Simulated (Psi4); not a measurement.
C$_{3}$H$_{9}$N, triplet, at the geometry of the source list (a higher spin typed on purpose: for a closed-shell molecule this is an excited state), atoms displaced at random by about 0.002 Å a coordinate; HF/pcseg-1 run with Psi4 1.11.

Here is a job for Psi4.
```
memory 2 GB

molecule mol {
0 3
C    -0.358622    1.302354    0.299017
N    -0.135283   -0.124148    0.438529
C     1.266952   -0.453110    0.309354
C    -0.938288   -0.878086   -0.497835
H    -0.064292    1.678171   -0.701630
H     0.219300    1.825937    1.050727
H    -1.413650    1.513019    0.450649
H     1.673713   -0.196672   -0.687721
H     1.400451   -1.520960    0.478139
H     1.828655    0.090717    1.061497
H    -0.691498   -0.654865   -1.549254
H    -0.788729   -1.940417   -0.321656
H    -1.991995   -0.643364   -0.332517
}

set {
  basis pcseg-1
  reference uhf
}

energy('scf')
print_variables()
```

It wrote (shortened):

```
   => Loading Basis Set <=

    Name: PCSEG-1
    Role: ORBITAL
    Keyword: BASIS

         ---------------------------------------------------------
                                   SCF
               by Justin Turney, Rob Parrish, Andy Simmonett
                          and Daniel G. A. Smith
                              UHF Reference
         ---------------------------------------------------------

  ==> Geometry <==

    Molecular point group: c1
    Full point group: C1

    Geometry (in Angstrom), charge = 0, multiplicity = 3:

       Center              X                  Y                   Z               Mass
    ------------   -----------------  -----------------  -----------------  -----------------
         C           -0.323401921082     1.335055729976     0.182025412640    12.000000000000
         N           -0.100062921082    -0.091446270024     0.321537412640    14.003074004430
         C            1.302172078918    -0.420408270024     0.192362412640    12.000000000000
         C           -0.903067921082    -0.845384270024    -0.614826587360    12.000000000000
         H           -0.029071921082     1.710872729976    -0.818621587360     1.007825032230
         H            0.254520078918     1.858638729976     0.933735412640     1.007825032230
         H           -1.378429921082     1.545720729976     0.333657412640     1.007825032230
         H            1.708933078918    -0.163970270024    -0.804712587360     1.007825032230
         H            1.435671078918    -1.488258270024     0.361147412640     1.007825032230
         H            1.863875078918     0.123418729976     0.944505412640     1.007825032230
         H           -0.656277921082    -0.622163270024    -1.666245587360     1.007825032230
         H           -0.753508921082    -1.907715270024    -0.438647587360     1.007825032230
         H           -1.956774921082    -0.610662270024    -0.449508587360     1.007825032230

  Running in c1 symmetry.

  Rotational constants: A =      0.29423  B =      0.29296  C =      0.16657 [cm^-1]
  Rotational constants: A =   8820.86712  B =   8782.85431  C =   4993.74648 [MHz]
  Nuclear repulsion =  139.209508525898315

  Charge       = 0
  Multiplicity = 3
  Electrons    = 34
  Nalpha       = 18
  Nbeta        = 16

  ==> Algorithm <==

  SCF Algorithm Type is DF.
  DIIS enabled.
  MOM disabled.
  Fractional occupation disabled.
  Guess Type is SAD.
  Energy threshold   = 1.00e-06
  Density threshold  = 1.00e-06
[...]
   @DF-UHF iter  11:  -172.99461978083630   -2.49084e-06   1.56926e-06 DIIS
   @DF-UHF iter  12:  -172.99462000333190   -2.22496e-07   5.30429e-07 DIIS
  Energy and wave function converged.

  ==> Post-Iterations <==

   @Spin Contamination Metric:   1.409778560E-02
   @S^2 Expected:                2.000000000E+00
   @S^2 Observed:                2.014097786E+00
   @S   Expected:                1.000000000E+00
   @S   Observed:                1.000000000E+00

    Orbital Energies [Eh]
    ---------------------

    Alpha Occupied:

[...]
    Alpha Virtual:

[...]
    Beta Occupied:

[...]
      16A     -0.548110

    Beta Virtual:

[...]
     101A      3.690164

    Final Occupation by Irrep:
              A
    DOCC [    16 ]
    SOCC [     2 ]
    NA   [    18 ]
    NB   [    16 ]

  @DF-UHF Final Energy:  -172.99462000333190

   => Energetics <=

    Nuclear Repulsion Energy =            139.2095085258983147
    One-Electron Energy =                -506.5671504280743420
    Two-Electron Energy =                 194.3630218988441527
    Total Energy =                       -172.9946200033319030

  UHF NO Occupations:
  HONO-2 :   16  A 1.9973969
  HONO-1 :   17  A 1.0000000
  HONO-0 :   18  A 1.0000000
  LUNO+0 :   19  A 0.0026031
  LUNO+1 :   20  A 0.0014276
  LUNO+2 :   21  A 0.0009124
  LUNO+3 :   22  A 0.0009074

Computation Completed

Properties will be evaluated at   0.000000,   0.000000,   0.000000 [a0]

Properties computed using the SCF density matrix

 Multipole Moments:

 ------------------------------------------------------------------------------------
     Multipole            Electronic (a.u.)      Nuclear  (a.u.)        Total (a.u.)
 ------------------------------------------------------------------------------------

 L = 1.  Multiply by 2.5417464519 to convert [e a0] to [Debye]
 Dipole X            :         -0.6468119            0.4586529           -0.1881590
 Dipole Y            :         -0.5985713            0.4182660           -0.1803053
 Dipole Z            :          2.1025868           -1.5052821            0.5973047
 Magnitude           :                                                    0.6516800

 ------------------------------------------------------------------------------------

  Variable Map:
  ----------------------------------------------------------------------------
[...]
  Array Variable Map:
  ----------------------------------------------------------------------------
[...]
[...]
```
